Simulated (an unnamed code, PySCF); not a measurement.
This PySCF input computes a CCSD(T)/cc-pVDZ energy:

```python
from pyscf import gto, scf, mp, cc as ccmod

mol = gto.M(
    atom='''
    B    -0.00000000   -0.00000000    0.00000000
    H    -1.14940675   -0.10568714   -0.28676459
    H     0.42885717   -0.56396088    0.95528489
    H     0.72054958    0.66964802   -0.66852031
    ''',
    basis='cc-pvdz',
    charge=0,
    spin=0,
    verbose=4,
)

mf = scf.RHF(mol)
mf.conv_tol = 1e-10
mf.max_cycle = 100
mf.kernel()
mp2 = mp.MP2(mf, frozen=1).run()
cc = ccmod.CCSD(mf, frozen=1)
cc.max_cycle = 100
cc.kernel()
et = cc.ccsd_t()
print(f'E(CCSD(T)) = {cc.e_tot + et:.9f}')
```

**Question.** Write an input for the same energy in the unnamed code and say what it gives.

**Answer.** 
Unnamed-code input:
```yaml
crystal:
  periodic: [false, false, false]
  atoms:
    - {symbol: B, position_ang: [-0.00000000, -0.00000000, 0.00000000]}
    - {symbol: H, position_ang: [-1.14940675, -0.10568714, -0.28676459]}
    - {symbol: H, position_ang: [0.42885717, -0.56396088, 0.95528489]}
    - {symbol: H, position_ang: [0.72054958, 0.66964802, -0.66852031]}
basis:
  gaussian:
    orbitals: cc-pVDZ
magnetization: {spin_polarized: false}
correlation: {method: ccsd_t, electrons: outside_noble_gas}
```
It gives -26.50821 Eh, and PySCF -26.50821 Eh, a difference of 0.00 mEh.
